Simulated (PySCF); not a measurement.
PySCF input:

```python
from pyscf import gto, scf, dft

mol = gto.M(
    atom='''
    C    -0.06202131   -0.12897927    0.24357143
    C    -0.00836144   -0.78607026   -0.96303711
    C    -0.01037813    0.73506140   -0.97201260
    C    -0.03390126   -0.02224928    1.59714360
    H     0.77768823   -1.43566092   -1.33626297
    H     0.90443913    1.34040822   -1.07804562
    H    -0.89271719    1.26925688   -1.34476163
    H     0.07922200   -0.89460119    2.23650899
    H    -0.18065935    0.93402158    2.08856936
    ''',
    basis='def2-tzvpd',
    charge=-1,
    spin=0,
    verbose=4,
)

mf = dft.RKS(mol, xc='tpssh').density_fit(auxbasis='def2-universal-jkfit')
mf.grids.level = 3
mf.conv_tol = 1e-9
mf.max_cycle = 100
mf.max_memory = 1500
mf.kernel()
if not mf.converged:
    mf = mf.newton()
    mf.kernel(mf.make_rdm1())
mf.analyze()
```

Question: Predict the final energy.

Answer: -155.39755 Eh (TPSSh/def2-TZVPD).
